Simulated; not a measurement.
Input for the program: R-CCSD(T)/def2-TZVPP on CS, 2S+1 = 1, a spin state set in the input, which need not be the lowest, a point of a bond scan (R = 1.535 Å).

Input:
```yaml
crystal:
  periodic: [false, false, false]
  atoms:
    - {symbol: C, position_ang: [0.00000000, 0.00000000, 0.00000000]}
    - {symbol: S, position_ang: [0.00000000, 0.00000000, 1.53533700]}
basis:
  gaussian:
    orbitals: def2-TZVPP
    pivot_positions_ang: [[0.00000000, 0.00000000, 0.00000000], [0.00000000, 0.00000000, 1.53533700]]
magnetization: {spin_polarized: false}
correlation: {method: ccsd_t, electrons: valence}
output: {orbitals: {seedname: ./end}}
```

The head of its log:

```
WARN dft: RAYON_NUM_THREADS=2 ignored (pool sized by the plan → 2); use --threads N
Functional definition: HF
integrals: 0.04 GiB planned
492 factors; integrals over basis functions are off by at most 3.1e-4 eV
mean field: 0.11 GiB planned
mean field evaluation 1: about -11846.0982 eV, gradient 9.3e0 eV
mean field evaluation 2: about -11846.0989 eV, gradient 9.3e0 eV
mean field evaluation 4: about -11846.4358 eV, gradient 2.2e0 eV
mean field evaluation 8: about -11846.4576 eV, gradient 2.5e-4 eV
mean field evaluation 16: about -11846.4565 eV, gradient 2.1e-1 eV
mean field -11846.45759355 eV, -435.3492867457 hartree, gradient 1.2e-6 eV, S^2 0.000000; 0 other end points of the search recorded, 0 dependent functions left out
6 core orbitals not correlated
reference -11846.45759355 eV, -435.3492867457 hartree; 5, 5 occupied and 62, 62 virtual orbitals, 492 factors
```

Q: What total energy does the run end on?

A: -435.6899 hartree (reference determinant -435.3493, T1 diagnostic 0.025).
